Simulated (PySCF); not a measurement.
Molecule: SMILES CC#CC1CC1, C6H8.

Bonds (- single, = double, # triple, : aromatic): C1-C2, C2#C3, C3-C4, C4-C5, C5-C6, C6-C4. C1 carries H7, H8, H9; C4 carries H10; C5 carries H11, H12; C6 carries H13, H14. H12, H13 are cis to C3 on the ring; H11, H14 are trans to C3 on the ring.

Frames of a GFN2-xTB Langevin trajectory at 400 K; GIAO PBE0/pcSseg-1 shieldings in PySCF, gas phase, non-relativistic; equivalent atoms averaged within each frame.

δ = σ(ref) − σ, references computed at the same level: $^{13}$C (186.93 ppm) and $^{1}$H (31.72 ppm) against TMS. The references are static minima.

Q: How do the shifts (ppm) fluctuate along the trajectory?

A: 
```csv
time (fs),C3,C2,C5/C6,C1,C4,H7/H8/H9,H10,H11/H14,H12/H13
optimised geometry,89.6,77.1,10.6,4.8,2.4,1.93,1.25,0.63,0.52
250,97.5,83.4,13.5,9.5,8.0,2.08,1.71,1.38,0.84
425,95.9,80.9,15.9,3.8,-4.7,1.20,1.19,1.91,0.95
625,88.1,89.6,13.3,9.6,0.9,2.39,0.05,1.16,2.06
800,91.3,79.0,15.2,4.9,3.4,2.62,1.30,1.06,1.72
1000,95.2,77.0,8.4,7.1,16.0,2.16,3.81,0.75,0.21
mean of frames,93.6,82.0,13.3,7.0,4.7,2.09,1.61,1.25,1.16
standard deviation,3.8,4.8,2.9,2.6,7.8,0.54,1.38,0.43,0.73
```

5 frames give an uncertainty of the mean of about the standard deviation over 2.2 at best, since frames this close in time may not be independent; classical motion lacks zero-point vibration, and the reference would need the same averaging.

Time and hardware: 6 timed runs behind this (PBE0/pcSseg-1 NMR shielding; inputs of 14 atoms) took 20 to 28 s of wall time each (median 20 s), on one thread of Arm Neoverse N1. The hosts were shared with other jobs.
